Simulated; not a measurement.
**C2H2O2S: two torsions**

How does the energy of C2H2O2S change over two coordinates at once? A grid of runs gives the map.

Computed with an electronic-structure code. Level: RKS r2SCAN-D4/def2-SVP.

**1. Where the work starts**

7 atoms, charge 0, spin multiplicity 1.

Atoms are counted from 1 here; the program's logs count them from 0.

Bond lengths: O1–C2 1.299 Å, O1–H6 1.000 Å, C2–C3 1.432 Å, C3–O4 1.338 Å, C3–S5 1.670 Å, O4–H7 0.984 Å. Angles: C2–O1–H6 112.3°, O1–C2–C3 121.8°, C2–C3–O4 118.8°, C2–C3–S5 113.6°, O4–C3–S5 126.6°, C3–O4–H7 106.1°.

As a file:

```
O    -1.4427    0.5663    1.1873
C    -0.2013    0.7509    0.8538
C     0.4075    0.0230   -0.2181
O     1.4698   -0.7467    0.0466
S    -0.1548    0.4600   -1.7282
H    -1.8814   -0.1450    0.6386
H     1.8639   -0.9766   -0.8257
```

This geometry comes from a loose relaxation at PBE in a small basis, which is not shown.

**2. The minimum at this level**

File input.yaml:

```yaml
crystal:
  periodic: [false, false, false]
  atoms:
    - { symbol: O, position_ang: [-1.442664, 0.566322, 1.187294] }
    - { symbol: C, position_ang: [-0.201286, 0.750909, 0.853785] }
    - { symbol: C, position_ang: [0.407539, 0.023004, -0.218106] }
    - { symbol: O, position_ang: [1.469828, -0.746745, 0.046618] }
    - { symbol: S, position_ang: [-0.154805, 0.459958, -1.728209] }
    - { symbol: H, position_ang: [-1.881443, -0.144962, 0.638577] }
    - { symbol: H, position_ang: [1.863931, -0.976586, -0.825659] }
basis:
  gaussian: { orbitals: def2-SVP }
hamiltonian:
  xc: r2scan
  dispersion: d4
output:
  forces: true
relax:
  f_tol: 0.003
  max_steps: 120
```

Command:

```sh
$ dft run input.yaml --threads 1 --pin off --max-ram 2560MiB --backend cpu --events-out ev --progress --plain --runs-dir out
```

Log:

```text
Warning: RAYON_NUM_THREADS=1 ignored (pool sized by the plan → 1); use --threads N
The last accepted step is kept in <dir> (removed where the run ends without a failure and the disk answers)
Engine: dft, aarch64-unknown-linux-gnu
Functional definition: r2SCAN
  parameter k0 = 0.174
  parameter k1 = 0.065
  parameter a1 = 4.9479
  exchange = r2scan_x(k0 = k0, k1 = k1, a1 = a1)
  correlation = r2scan_c
923 factors; their error is unknown
mean field evaluation 1: about -17015.2793 eV, gradient 5.2e1 eV
mean field evaluation 2: about -16997.8688 eV, gradient 1.0e2 eV
mean field evaluation 4: about -17020.9234 eV, gradient 7.3e0 eV
mean field evaluation 8: about -17021.0396 eV, gradient 7.5e-2 eV
mean field evaluation 16: about -17020.9865 eV, gradient 1.2e-4 eV
mean field -17020.98646968 eV, -625.5097155218 hartree, gradient 1.2e-5 eV, S^2 0.000000; 0 other end points of the search recorded, 0 dependent functions left out
the calculation of the forces begins
reference -17020.98647670 eV, -625.5097157797 hartree; 23, 23 occupied and 61, 61 virtual orbitals, 923 factors
relax step   1: F+E_penalty+E_count = -17021.02217412 eV  Δ(F+E_penalty+E_count) = +0.000e0 eV  max|allowed force component| = 4.640e-1 eV/Å  Δτ_max = 0.0000 Å  (31 SCF iters, accepted)
these checks for a lower state are left out or cut short: starts, cluster_reference, orbital_swaps, neighbouring_geometries, increment
923 factors; their error is unknown
mean field -17020.99593590 eV, -625.5100633990 hartree, gradient 2.1e-5 eV, S^2 0.000000; 0 other end points of the search recorded, 0 dependent functions left out
the calculation of the forces begins
reference -17020.99594290 eV, -625.5100636563 hartree; 23, 23 occupied and 61, 61 virtual orbitals, 923 factors
relax step   2: F+E_penalty+E_count = -17021.03167251 eV  Δ(F+E_penalty+E_count) = -9.498e-3 eV  max|allowed force component| = 1.746e-1 eV/Å  Δτ_max = 0.0124 Å  (35 SCF iters, accepted)
these checks for a lower state are left out or cut short: starts, cluster_reference, orbital_swaps, neighbouring_geometries, increment
923 factors; their error is unknown
mean field evaluation 32: about -17020.9977 eV, gradient 2.4e-5 eV
mean field -17020.99774350 eV, -625.5101298271 hartree, gradient 2.4e-5 eV, S^2 0.000000; 0 other end points of the search recorded, 0 dependent functions left out
the calculation of the forces begins
reference -17020.99775049 eV, -625.5101300839 hartree; 23, 23 occupied and 61, 61 virtual orbitals, 923 factors
relax step   3: F+E_penalty+E_count = -17021.03350642 eV  Δ(F+E_penalty+E_count) = -1.834e-3 eV  max|allowed force component| = 1.292e-1 eV/Å  Δτ_max = 0.0159 Å  (34 SCF iters, accepted)
these checks for a lower state are left out or cut short: starts, cluster_reference, orbital_swaps, neighbouring_geometries, increment
923 factors; their error is unknown
mean field -17020.99867992 eV, -625.5101642399 hartree, gradient 2.4e-5 eV, S^2 0.000000; 0 other end points of the search recorded, 0 dependent functions left out
the calculation of the forces begins
reference -17020.99868692 eV, -625.5101644969 hartree; 23, 23 occupied and 61, 61 virtual orbitals, 923 factors
relax step   4: F+E_penalty+E_count = -17021.03444250 eV  Δ(F+E_penalty+E_count) = -9.361e-4 eV  max|allowed force component| = 1.000e-1 eV/Å  Δτ_max = 0.0088 Å  (34 SCF iters, accepted)
these checks for a lower state are left out or cut short: starts, cluster_reference, orbital_swaps, neighbouring_geometries, increment
923 factors; their error is unknown
mean field -17020.99915236 eV, -625.5101816017 hartree, gradient 2.4e-5 eV, S^2 0.000000; 0 other end points of the search recorded, 0 dependent functions left out
the calculation of the forces begins
reference -17020.99915936 eV, -625.5101818588 hartree; 23, 23 occupied and 61, 61 virtual orbitals, 923 factors
relax step   5: F+E_penalty+E_count = -17021.03491677 eV  Δ(F+E_penalty+E_count) = -4.743e-4 eV  max|allowed force component| = 5.045e-2 eV/Å  Δτ_max = 0.0067 Å  (35 SCF iters, accepted)
these checks for a lower state are left out or cut short: starts, cluster_reference, orbital_swaps, neighbouring_geometries, increment
923 factors; their error is unknown
mean field -17020.99968465 eV, -625.5102011631 hartree, gradient 2.5e-5 eV, S^2 0.000000; 0 other end points of the search recorded, 0 dependent functions left out
the calculation of the forces begins
reference -17020.99969165 eV, -625.5102014203 hartree; 23, 23 occupied and 61, 61 virtual orbitals, 923 factors
relax step   6: F+E_penalty+E_count = -17021.03545269 eV  Δ(F+E_penalty+E_count) = -5.359e-4 eV  max|allowed force component| = 4.829e-2 eV/Å  Δτ_max = 0.0149 Å  (34 SCF iters, accepted)
these checks for a lower state are left out or cut short: starts, cluster_reference, orbital_swaps, neighbouring_geometries, increment
923 factors; their error is unknown
mean field -17020.99993576 eV, -625.5102103910 hartree, gradient 2.4e-5 eV, S^2 0.000000; 0 other end points of the search recorded, 0 dependent functions left out
the calculation of the forces begins
reference -17020.99994276 eV, -625.5102106482 hartree; 23, 23 occupied and 61, 61 virtual orbitals, 923 factors
relax step   7: F+E_penalty+E_count = -17021.03570998 eV  Δ(F+E_penalty+E_count) = -2.573e-4 eV  max|allowed force component| = 3.993e-2 eV/Å  Δτ_max = 0.0128 Å  (35 SCF iters, accepted)
these checks for a lower state are left out or cut short: starts, cluster_reference, orbital_swaps, neighbouring_geometries, increment
923 factors; their error is unknown
mean field evaluation 64: about -17021.0001 eV, gradient 6.2e-5 eV
mean field -17021.00008032 eV, -625.5102157037 hartree, gradient 2.4e-5 eV, S^2 0.000000; 0 other end points of the search recorded, 0 dependent functions left out
the calculation of the forces begins
reference -17021.00008732 eV, -625.5102159608 hartree; 23, 23 occupied and 61, 61 virtual orbitals, 923 factors
relax step   8: F+E_penalty+E_count = -17021.03585881 eV  Δ(F+E_penalty+E_count) = -1.488e-4 eV  max|allowed force component| = 2.094e-2 eV/Å  Δτ_max = 0.0140 Å  (35 SCF iters, accepted)
these checks for a lower state are left out or cut short: starts, cluster_reference, orbital_swaps, neighbouring_geometries, increment
923 factors; their error is unknown
mean field -17021.00014889 eV, -625.5102182235 hartree, gradient 2.3e-5 eV, S^2 0.000000; 0 other end points of the search recorded, 0 dependent functions left out
the calculation of the forces begins
reference -17021.00015588 eV, -625.5102184804 hartree; 23, 23 occupied and 61, 61 virtual orbitals, 923 factors
relax step   9: F+E_penalty+E_count = -17021.03593346 eV  Δ(F+E_penalty+E_count) = -7.465e-5 eV  max|allowed force component| = 2.906e-2 eV/Å  Δτ_max = 0.0111 Å  (35 SCF iters, accepted)
these checks for a lower state are left out or cut short: starts, cluster_reference, orbital_swaps, neighbouring_geometries, increment
923 factors; their error is unknown
mean field -17021.00017115 eV, -625.5102190416 hartree, gradient 2.1e-5 eV, S^2 0.000000; 0 other end points of the search recorded, 0 dependent functions left out
the calculation of the forces begins
reference -17021.00017814 eV, -625.5102192984 hartree; 23, 23 occupied and 61, 61 virtual orbitals, 923 factors
relax step  10: F+E_penalty+E_count = -17021.03595477 eV  Δ(F+E_penalty+E_count) = -2.131e-5 eV  max|allowed force component| = 8.688e-3 eV/Å  Δτ_max = 0.0077 Å  (34 SCF iters, accepted)
these checks for a lower state are left out or cut short: starts, cluster_reference, orbital_swaps, neighbouring_geometries, increment
923 factors; their error is unknown
mean field -17021.00018060 eV, -625.5102193887 hartree, gradient 1.5e-5 eV, S^2 0.000000; 0 other end points of the search recorded, 0 dependent functions left out
the calculation of the forces begins
reference -17021.00018759 eV, -625.5102196456 hartree; 23, 23 occupied and 61, 61 virtual orbitals, 923 factors
relax step  11: F+E_penalty+E_count = -17021.03596379 eV  Δ(F+E_penalty+E_count) = -9.017e-6 eV  max|allowed force component| = 3.037e-3 eV/Å  Δτ_max = 0.0032 Å  (27 SCF iters, accepted)
these checks for a lower state are left out or cut short: starts, cluster_reference, orbital_swaps, neighbouring_geometries, increment
923 factors; their error is unknown
mean field -17021.00018030 eV, -625.5102193776 hartree, gradient 7.7e-5 eV, S^2 0.000000; 0 other end points of the search recorded, 0 dependent functions left out
the calculation of the forces begins
reference -17021.00018729 eV, -625.5102196345 hartree; 23, 23 occupied and 61, 61 virtual orbitals, 923 factors
relax step  12: F+E_penalty+E_count = -17021.03596369 eV  Δ(F+E_penalty+E_count) = +9.920e-8 eV  max|allowed force component| = 5.017e-3 eV/Å  Δτ_max = 0.0006 Å  (22 SCF iters, rejected (line search))
these checks for a lower state are left out or cut short: starts, cluster_reference, orbital_swaps, neighbouring_geometries, increment
923 factors; their error is unknown
mean field -17021.00018109 eV, -625.5102194066 hartree, gradient 3.2e-5 eV, S^2 0.000000; 0 other end points of the search recorded, 0 dependent functions left out
the calculation of the forces begins
reference -17021.00018808 eV, -625.5102196635 hartree; 23, 23 occupied and 61, 61 virtual orbitals, 923 factors
relax step  13: F+E_penalty+E_count = -17021.03596430 eV  Δ(F+E_penalty+E_count) = -5.126e-7 eV  max|allowed force component| = 4.039e-3 eV/Å  Δτ_max = 0.0003 Å  (22 SCF iters, accepted)
these checks for a lower state are left out or cut short: starts, cluster_reference, orbital_swaps, neighbouring_geometries, increment
923 factors; their error is unknown
mean field evaluation 96: about -17021.0533 eV, gradient 1.9e-1 eV
mean field -17021.00018118 eV, -625.5102194102 hartree, gradient 2.1e-5 eV, S^2 0.000000; 0 other end points of the search recorded, 0 dependent functions left out
the calculation of the forces begins
reference -17021.00018817 eV, -625.5102196670 hartree; 23, 23 occupied and 61, 61 virtual orbitals, 923 factors
relax step  14: F+E_penalty+E_count = -17021.03596459 eV  Δ(F+E_penalty+E_count) = -2.939e-7 eV  max|allowed force component| = 2.688e-4 eV/Å  Δτ_max = 0.0002 Å  (21 SCF iters, accepted)
923 factors; their error is unknown
mean field -17021.00018118 eV, -625.5102194102 hartree, gradient 2.1e-5 eV, S^2 0.000000; 1 other end points of the search recorded, 0 dependent functions left out
the calculation of the forces begins
reference -17021.00018817 eV, -625.5102196670 hartree; 23, 23 occupied and 61, 61 virtual orbitals, 923 factors
Total energy: -17021.03597158 eV, -625.5115346831 hartree
Atom 0 at    -1.429960     0.547468     1.178856 Å, force    -0.000024     0.000054    -0.000055 eV/Å
Atom 1 at    -0.180988     0.730812     0.903646 Å, force     0.000091     0.000119     0.000147 eV/Å
Atom 2 at     0.401185     0.026839    -0.210293 Å, force     0.000206    -0.000076     0.000269 eV/Å
Atom 3 at     1.476983    -0.713569     0.040192 Å, force    -0.000007    -0.000092    -0.000212 eV/Å
Atom 4 at    -0.195985     0.420916    -1.704994 Å, force    -0.000093     0.000026    -0.000261 eV/Å
Atom 5 at    -1.859877    -0.103404     0.568455 Å, force    -0.000158    -0.000104     0.000004 eV/Å
Atom 6 at     1.849742    -0.977162    -0.821561 Å, force    -0.000015     0.000072     0.000109 eV/Å
Dipole moment:    -0.056877    -0.546879    -0.146407 e Å
```

It took 72 s on 1 thread of Arm Neoverse V1, shared host; peak memory 0.14 GiB.

The steps of the relaxation:

| step | energy from step 1 (eV) | largest force component (eV/Å) |
| --- | --- | --- |
| 1 | 0.0000 | 0.4640 |
| 2 | -0.0095 | 0.1746 |
| 3 | -0.0113 | 0.1292 |
| 4 | -0.0123 | 0.1000 |
| 5 | -0.0127 | 0.0504 |
| 6 | -0.0133 | 0.0483 |
| 7 | -0.0135 | 0.0399 |
| 8 | -0.0137 | 0.0209 |
| 9 | -0.0138 | 0.0291 |
| 10 | -0.0138 | 0.0087 |
| 11 | -0.0138 | 0.0030 |
| 12 | -0.0138 | 0.0050 |
| 13 | -0.0138 | 0.0040 |
| 14 | -0.0138 | 0.0003 |

Distances of close pairs at the start and the end, largest changes first:

| bond | before (Å) | after (Å) | change (Å) |
| --- | --- | --- | --- |
| C3–S5 | 1.670 | 1.657 | -0.012 |
| O1–H6 | 1.000 | 0.990 | -0.009 |
| O4–H7 | 0.984 | 0.975 | -0.009 |
| C2–C3 | 1.432 | 1.441 | +0.009 |
| C3–O4 | 1.338 | 1.330 | -0.009 |
| O1–C2 | 1.299 | 1.292 | -0.007 |

**3. Plan of the scan**

- dihedral O1–C2–C3–O4: 18 values from −180 to 160 °, periodic
- dihedral C2–C3–O4–H7: 18 values from −180 to 160 °, periodic

Nothing else is relaxed (all other coordinates rigid). Energies count from the relaxed molecule at the same level. Points are written as (first, second).

Below, 3 of the grid's runs; all are launched alike.

(Continued in part 2 of 2.)
